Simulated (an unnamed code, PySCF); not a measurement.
Gas-phase reaction in SMILES: [CH]=O (CHO) -> [CH]=O (CHO) as singlet, charge +1 + e-

Wanted: adiabatic ionisation energy (0 K, with zero-point energies), in eV. Set-up: non-relativistic; six Cartesian d functions in 6-31G* and its kin unless marked 5d; UHF or UKS for open shells; no spin-orbit coupling; no dispersion term unless named. Ab initio and DFT rows: single points at B3LYP-D3(BJ) geometries (unnamed code), with unscaled harmonic terms from B3LYP/6-31G* at its own minima.

```json
[
 {"species": "[CH]=O (CHO)", "coefficient": "-1", "E at M06-2X/6-31G* (5d) (PySCF), Eh": "-113.79582", "E at wB97M-V/def2-TZVPD (unnamed code), Eh": "-113.86423", "zero-point energy, kcal/mol": "8.20"},
 {"species": "[CH]=O (CHO) as singlet, charge +1", "coefficient": "+1", "E at M06-2X/6-31G* (5d) (PySCF), Eh": "-113.49890", "E at wB97M-V/def2-TZVPD (unnamed code), Eh": "-113.56641", "zero-point energy, kcal/mol": "10.38"}
]
```

Measured values: CCCBDB table in ASE; they hold spin-orbit and core effects.  Value to compare with, the measured value: 8.12 eV. 1 Eh = 27.2114 eV and 1 eV = 23.0605 kcal/mol.

Q: Work the quantity out at each level, and compare with the measured value.

A: 
- M06-2X/6-31G* (5d): the sum of coefficient times E is 0.29692 Eh, or 8.080 eV; the thermal terms add 0.095. Result: 8.17 eV. Its error against the measured value is 0.05 eV.
- wB97M-V/def2-TZVPD: the sum of coefficient times E is 0.29782 Eh, or 8.104 eV; the thermal terms add 0.095. Result: 8.20 eV. Its error against the measured value is 0.08 eV.
